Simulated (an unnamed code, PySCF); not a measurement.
CH2O (SMILES C=O): values from several kinds of calculation

**Molecular properties.** Dipole moment: 2.38 D (B3LYP/def2-TZVPD, PySCF) [1]. Dipole moment: 2.45 D (CAM-B3LYP/def2-TZVPD, PySCF) [2]. Dipole moment: 2.20 D (PBE/def2-TZVPD, PySCF) [1]. Dipole moment: 2.28 D (r2SCAN/def2-TZVPD, PySCF) [2]. Highest occupied level: -7.66 eV (B3LYP/def2-TZVPD, PySCF) [1]. Highest occupied level: -6.24 eV (PBE/def2-TZVPD, PySCF) [2]. Mean static polarisability: 18.1 bohr³ (B3LYP/def2-TZVPD, PySCF) [1]. Mean static polarisability: 16.6 bohr³ (HF/def2-TZVPD, PySCF) [2]. Mean static polarisability: 18.7 bohr³ (PBE/def2-TZVPD, PySCF) [1]. Mean static polarisability: 18.0 bohr³ (r2SCAN/def2-TZVPD, PySCF) [2]. Mean static polarisability: 18.0 bohr³ (r2SCAN/def2-TZVPD, PySCF) [1]. Orbital gap: 5.95 eV (B3LYP/def2-TZVPD, PySCF) [1]. Orbital gap: 9.19 eV (CAM-B3LYP/def2-TZVPD, PySCF) [2]. Orbital gap: 3.61 eV (PBE/def2-TZVPD, PySCF) [1]. Orbital gap: 4.22 eV (r2SCAN/def2-TZVPD, PySCF) [1]. Atomisation energy: 374.2 kcal/mol (CCSD(T)/CBS(cc-pVQZ,cc-pV5Z) + [CCSDT(Q) - CCSD(T)]/cc-pVQZ + [CCSDTQ - CCSDT(Q)]/cc-pVDZ + core + X2C, the unnamed code) [3].

[1] gas phase, geometry r2SCAN-D4/def2-TZVPD. [2] gas phase, geometry PBE0-D3(BJ)/def2-TZVPD. [3] electronic, to ground-state atoms. No spin-orbit coupling.

Each value carries the errors of the level beside it; levels differ from row to row.
